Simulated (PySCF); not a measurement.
# Vertical excitation energies

C₃H₉OS (charge +1).
Atom-mapped SMILES: `[CH3:1][S+:2]([CH3:3])([CH3:4])=[O:5]` (hydrogens: H6, H7, H8 on C1; H9, H10, H11 on C3; H12, H13, H14 on C4)

Level of theory: TDDFT wB97X-D/def2-SVPD, vertical, gas phase, core orbitals frozen in the response (PySCF). Isolated species at its GFN2-xTB geometry, gas phase.

Task: What does the calculation give for the low-lying excited states?

Result: 

| state | E (eV) | ν̃ (cm⁻¹) | f | \|μ\| (D) | symmetry | main configurations (H = HOMO, L = LUMO) |
| --- | --- | --- | --- | --- | --- | --- |
| S1 | 8.03 | 64770 | 0.0002 | 0.07 | – | H-1/H→L (≥81%), H-1/H→L+4 (≥8%) |
| S2 | 8.03 | 64800 | 0.0002 | 0.07 | – | H-1/H→L (≥81%), H-1/H→L+4 (≥8%) |
| S3 | 8.64 | 69660 | 0.0000 | 0.01 | – | H-1/H→L+2 (≥47%), H-1/H→L+3 (≥40%) |
| S4 | 8.89 | 71700 | 0.018 | 0.73 | E | H-1/H→L+2 (≥38%), H-1/H→L+3 (≥38%) |
| S5 | 8.89 | 71710 | 0.019 | 0.74 | E | H-1/H→L+2 (≥38%), H-1/H→L+3 (≥38%) |
| S6 | 9.24 | 74550 | 0.076 | 1.47 | E | H-1/H→L+4 (≥73%), H-1/H→L (≥12%) |
| S7 | 9.24 | 74550 | 0.077 | 1.48 | E | H-1/H→L+4 (≥73%), H-1/H→L (≥11%) |
| S8 | 9.54 | 76940 | 0.094 | 1.61 | A1 | H-1/H→L+3 (≥38%), H-1/H→L+2 (≥38%) |

Triplets (Tamm–Dancoff): T1 7.61 eV, H-1/H→L (≥76%), H-1/H→L+4 (≥12%); T2 7.62 eV, H-1/H→L (≥76%), H-1/H→L+4 (≥12%).

The lowest singlet level (S1/S2) lies at 8.03 eV (154 nm, vacuum ultraviolet) and is dark (f under 0.0005). The most intense listed level is S6/S7 at 9.24 eV (134 nm, f = 0.153 summed), 1.21 eV above S1. S1/S2, S4/S5 and S6/S7 lie within about 0.01 eV of each other in each set; the point group C3v has degenerate representations, and within a degenerate level the listed configurations can mix freely. Löwdin shares by element: HOMO (one of a set within 0.03 eV) oxygen 63%, carbon 18% or more, sulfur 13%; LUMO carbon 37%, sulfur 33% (atoms not listed hold the other 30%). Weighted by f, the mean energy of these states is 9.30 eV. The listed states span 1.51 eV, and the widest gap between neighbours is 0.60 eV (S2 to S3). The oscillator strengths of these states sum to 0.284; summed over the whole spectrum of an exact calculation they would give the number of electrons, 50 (Thomas–Reiche–Kuhn). Symmetry labels in C3v follow from the direction of the transition dipole and are given only for states with f of 0.002 or more. Orbitals of the list HOMO-3 to LUMO+2 that lie within 0.01 eV of each other are written together with a slash and their weights summed (≥ marks a lower bound); for degenerate orbitals outside that list single weights are arbitrary. Singlets were solved by full linear response, triplets in the Tamm–Dancoff approximation.

Timing: the TDDFT wB97X-D/def2-SVPD run behind this (14 atoms in its input) needed 22 s of wall time on one thread (processor not recorded).
